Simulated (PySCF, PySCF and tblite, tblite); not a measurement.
# C₃H₆O₂S: a path driven as rotation about a bond, and NMR exchange, part 2 of 2

PySCF and tblite. Atoms count from 0.

### Step 7. Shieldings, saddle of leg 1: BP86/pcSseg-1

The job: settings as JSON, then the geometry in Å.

```
{"job": {"kind": "nmr", "xc": "BP86", "basis": "pcSseg-1", "pop": false}, "charge": 0, "multiplicity": 1}
C      1.855080     0.775337    -0.127217
S      1.036527    -0.720108    -0.751903
C     -0.221357    -0.895450     0.558428
O     -1.177870     0.131867     0.534513
C     -2.129048     0.074866    -0.442517
O     -3.194472    -0.423108    -0.297664
H      2.553310     1.097155    -0.891908
H      2.385844     0.539765     0.790877
H      1.104026     1.540479     0.044552
H     -0.676638    -1.880925     0.426967
H      0.274853    -0.826361     1.527005
H     -1.810256     0.586482    -1.371134
```

The program printed:

```text
coarse grid: 10776 points
cycle   1  E = -666.2904578191  dE =  7.765e-01  |g| = 9.814e-01  |ddm| = 3.103e+00
cycle   2  E = -665.4053465761  dE =  8.851e-01  |g| = 2.283e+00  |ddm| = 2.215e+00
cycle   3  E = -666.4335442700  dE = -1.028e+00  |g| = 4.217e-01  |ddm| = 1.827e+00
cycle   4  E = -666.4640876436  dE = -3.054e-02  |g| = 1.844e-01  |ddm| = 3.872e-01
cycle   5  E = -666.4695392346  dE = -5.452e-03  |g| = 5.281e-02  |ddm| = 1.612e-01
cycle   6  E = -666.4701661769  dE = -6.269e-04  |g| = 1.258e-02  |ddm| = 6.523e-02
cycle   7  E = -666.4701992974  dE = -3.312e-05  |g| = 4.913e-03  |ddm| = 1.476e-02
cycle   8  E = -666.4702055895  dE = -6.292e-06  |g| = 1.027e-03  |ddm| = 5.574e-03
final grid: 100024 points
cycle   9  E = -666.5541762745  dE = -2.613e-05  |g| = 1.130e-02  |ddm| = 2.134e-02
cycle  10  E = -666.5540740984  dE =  1.022e-04  |g| = 2.573e-02  |ddm| = 1.975e-02
cycle  11  E = -666.5541949180  dE = -1.208e-04  |g| = 4.681e-03  |ddm| = 1.530e-02
cycle  12  E = -666.5541989544  dE = -4.036e-06  |g| = 6.703e-04  |ddm| = 2.901e-03
cycle  13  E = -666.5541989525  dE =  1.924e-09  |g| = 2.613e-04  |ddm| = 6.073e-04
cycle  14  E = -666.5541990055  dE = -5.302e-08  |g| = 5.810e-05  |ddm| = 2.446e-04
cycle  15  E = -666.5541990063  dE = -8.392e-10  |g| = 1.492e-05  |ddm| = 8.925e-05
converged SCF energy = -666.5541990063

GIAO shielding tensors (ppm)
atom      isotropic    diamagn.    paramagn.     s11        s22        s33       span
  0 C      162.426     251.077     -88.651    142.895    160.600    183.784     40.890
  1 S      473.575    1057.345    -583.770    316.998    434.669    669.059    352.060
  2 C       97.089     248.048    -150.959     51.450    103.348    136.469     85.019
  3 O      142.162     402.018    -259.857     51.880    118.422    256.184    204.303
  4 C        8.313     249.473    -241.160    -92.823     48.599     69.163    161.986
  5 O     -223.324     395.940    -619.263   -595.764   -351.429    277.222    872.986
  6 H       29.592      29.194       0.398     24.985     26.926     36.865     11.880
  7 H       29.312      29.891      -0.579     24.306     27.318     36.312     12.006
  8 H       28.680      31.310      -2.630     23.486     27.653     34.902     11.416
  9 H       26.149      30.185      -4.036     20.410     27.572     30.465     10.055
 10 H       26.283      30.428      -4.145     20.054     27.590     31.206     11.152
 11 H       22.639      28.467      -5.828     18.232     24.083     25.602      7.371
```

Run time: 16 s. Hardware: 1 thread of Arm Neoverse V1, shared host; peak memory 0.57 GiB.

Key values: HOMO -5.81 eV, LUMO -2.09 eV; dipole 2.62 D.

### Step 8. Shieldings, end: BP86/pcSseg-1

The job: settings as JSON, then the geometry in Å.

```
{"job": {"kind": "nmr", "xc": "BP86", "basis": "pcSseg-1", "pop": false}, "charge": 0, "multiplicity": 1}
C      1.761421     0.891924    -0.054640
S      1.053571    -0.607406    -0.789877
C     -0.160144    -0.999606     0.512989
O     -1.161216    -0.023099     0.621657
C     -2.078287     0.057687    -0.347749
O     -2.941507     0.873960    -0.353821
H      2.431150     1.317533    -0.793960
H      2.311828     0.628084     0.844047
H      0.958947     1.588278     0.169663
H     -0.571735    -1.980845     0.259728
H      0.347074    -1.031436     1.477669
H     -1.946059    -0.711325    -1.137459
```

The program printed:

```text
coarse grid: 10776 points
cycle   1  E = -666.3048471703  dE =  7.973e-01  |g| = 9.761e-01  |ddm| = 3.098e+00
cycle   2  E = -665.2321134874  dE =  1.073e+00  |g| = 2.433e+00  |ddm| = 2.665e+00
cycle   3  E = -666.4327018415  dE = -1.201e+00  |g| = 4.991e-01  |ddm| = 2.346e+00
cycle   4  E = -666.4756321298  dE = -4.293e-02  |g| = 2.181e-01  |ddm| = 4.409e-01
cycle   5  E = -666.4833665516  dE = -7.734e-03  |g| = 6.039e-02  |ddm| = 1.816e-01
cycle   6  E = -666.4842107515  dE = -8.442e-04  |g| = 1.407e-02  |ddm| = 7.249e-02
cycle   7  E = -666.4842521931  dE = -4.144e-05  |g| = 5.179e-03  |ddm| = 1.580e-02
cycle   8  E = -666.4842589790  dE = -6.786e-06  |g| = 1.359e-03  |ddm| = 6.201e-03
final grid: 100024 points
cycle   9  E = -666.5681969245  dE = -3.200e-05  |g| = 1.019e-02  |ddm| = 2.258e-02
cycle  10  E = -666.5681258065  dE =  7.112e-05  |g| = 2.172e-02  |ddm| = 1.798e-02
cycle  11  E = -666.5682119492  dE = -8.614e-05  |g| = 4.245e-03  |ddm| = 1.394e-02
cycle  12  E = -666.5682153251  dE = -3.376e-06  |g| = 7.295e-04  |ddm| = 2.632e-03
cycle  13  E = -666.5682154283  dE = -1.032e-07  |g| = 2.777e-04  |ddm| = 6.012e-04
cycle  14  E = -666.5682154250  dE =  3.253e-09  |g| = 5.904e-05  |ddm| = 2.467e-04
cycle  15  E = -666.5682154258  dE = -8.163e-10  |g| = 1.874e-05  |ddm| = 9.100e-05
converged SCF energy = -666.5682154258

GIAO shielding tensors (ppm)
atom      isotropic    diamagn.    paramagn.     s11        s22        s33       span
  0 C      164.496     251.281     -86.785    145.258    164.236    183.994     38.736
  1 S      433.930    1057.509    -623.579    224.628    405.404    671.758    447.130
  2 C      105.225     248.801    -143.577     65.707    110.142    139.824     74.117
  3 O      107.660     401.000    -293.340    -86.371    161.140    248.209    334.580
  4 C       20.002     248.789    -228.787    -70.897     58.100     72.803    143.700
  5 O     -141.482     397.177    -538.660   -443.983   -255.029    274.565    718.548
  6 H       29.752      29.314       0.438     24.966     26.883     37.407     12.441
  7 H       29.475      29.991      -0.516     24.474     27.279     36.671     12.196
  8 H       28.881      31.527      -2.647     23.190     28.537     34.915     11.725
  9 H       26.445      29.950      -3.505     21.304     26.222     31.810     10.506
 10 H       26.562      30.230      -3.668     21.027     27.194     31.466     10.439
 11 H       23.106      28.484      -5.377     19.809     24.013     25.496      5.687
```

It took 16 s on 1 thread of Arm Neoverse V1, shared host; peak memory 0.58 GiB.

In short: HOMO -5.93 eV, LUMO -1.45 eV; dipole 3.24 D.

### Step 9. The path in numbers

The job: settings as JSON, then the geometry in Å.

```
{"job": {"smiles": "CSCOC=O", "charge": 0, "mult": 1, "motion": "rotation", "what": "ester", "atoms": [4, 3], "drives": [{"terms": [["t", [5, 4, 3, 2], 0.5], ["t", [11, 4, 3, 2], 0.5]], "by": 180, "n": 12}], "study": "path", "level": {"kind": "nmr", "xc": "BP86", "basis": "pcSseg-1"}, "fields": [100, 250, 270], "first": 1, "seed": 472, "kind": "path"}, "charge": 0, "multiplicity": 1}
C      2.008217     0.681336    -0.082535
S      1.157863    -0.841499    -0.588813
C     -0.251077    -0.755085     0.552405
O     -1.110731     0.321621     0.224160
C     -2.246460     0.038090    -0.404725
O     -2.657262    -1.044257    -0.686942
H      2.856061     0.802338    -0.747876
H      2.349213     0.581552     0.944115
H      1.326878     1.520056    -0.186346
H     -0.782991    -1.706352     0.473716
H      0.118968    -0.585218     1.564414
H     -2.767480     0.986732    -0.613817
```

The program printed:

```text
stationary points (kcal/mol above the start)
  n  kind          group   xTB      DFT    lowest mode
  0  minimum      C1       0.00     0.00      33.2
  1  saddle       C1      13.65    12.35    -253.8
  2  minimum      C1       3.63     3.52      53.3

GFN2-xTB energies: T/K, barrier G, reaction G (kcal/mol), k forward, k back (1/s)
 150.00    12.91     3.37   4.79e-07     0.0389
 200.00    12.95     3.34     0.0292        131
 250.00    13.00     3.31       22.4   1.74e+04
 298.15    13.06     3.27   1.66e+03   4.15e+05
 350.00    13.13     3.23   4.61e+04    4.8e+06
 400.00    13.21     3.19   5.06e+05    2.8e+07
 500.00    13.39     3.11   1.47e+07   3.34e+08

BP86/pcSseg-1 + D3(BJ) energies: T/K, barrier G, reaction G (kcal/mol), k forward, k back (1/s)
 150.00    11.61     3.26   3.75e-05       2.12
 200.00    11.65     3.23      0.768   2.63e+03
 250.00    11.70     3.20        306   1.92e+05
 298.15    11.76     3.17   1.49e+04   3.11e+06
 350.00    11.83     3.12   2.98e+05   2.66e+07
 400.00    11.91     3.08   2.59e+06   1.25e+08
 500.00    12.09     3.00   5.42e+07   1.11e+09
```

Barriers by level (kcal/mol; entropies in cal/(mol K)). Zero-point and thermal terms come from xTB in every row. ΔG‡ leaves symmetry out; the rate counts one path; effective ΔG‡, where given, is the barrier that would give that rate by Eyring's equation alone:

```
                 level    ΔE‡  with zero-point    ΔH‡   ΔS‡  ΔG‡ (298 K)  ΔE of reaction  k at 298 K (1/s)  effective ΔG‡
              GFN2-xTB  13.65            12.86  12.63  -1.4        13.06            3.63           1.7e+03          13.06
BP86/pcSseg-1 + D3(BJ)  12.35            11.56  11.33  -1.4        11.76            3.52           1.5e+04          11.76
```

Sites that the driver pairs across this motion, and where their lines would merge (no couplings; faster rotations or exchange between molecules can average them sooner):

```
nucleus        sites: shielding (ppm)  proton frequency (MHz)  spread (Hz)  coalescence (K)  lines at 298 K
    17O   O5: -98.7; O5 (end): -141.5                     270         1567        not given               –
     1H    H9: 25.13; H9 (end): 26.45                     270          356        not given               –
    17O     O3: 98.0; O3 (end): 107.7                     270          354        not given               –
    13C    C2: 110.4; C2 (end): 105.2                     270          352        not given               –
    13C    C0: 161.7; C0 (end): 164.5                     270          189        not given               –
    13C      C4: 22.3; C4 (end): 20.0                     270          153        not given               –
     1H  H10: 27.10; H10 (end): 26.56                     270          146        not given               –
     1H  H11: 23.58; H11 (end): 23.11                     270          128        not given               –
```

A dash: the driver gave no coalescence for this row (it judged the minor form too scarce).

Rows that set an atom against itself at the end compare its shielding in the two forms.

Lines of quadrupolar nuclei are broad, so their coalescence could hardly be seen.

### Step 10. What came out

This closing draws on all 2 parts.

| quantity | value |
| --- | --- |
| barrier (BP86/pcSseg-1 + D3(BJ)) | ΔE‡ 12.3, ΔG‡(298 K) 11.8 kcal/mol |
| barrier (GFN2-xTB) | ΔE‡ 13.7 kcal/mol |
| rate at 298 K | 1.5e+04 s⁻¹ |
| end of the path | 3.5 kcal/mol from the start |

DFT puts the top 12.3 kcal/mol above the start (xTB: 13.7); the rate from the DFT barrier is 1.5e+04 s⁻¹ at 298 K. An error of 1.4 kcal/mol changes that rate tenfold.
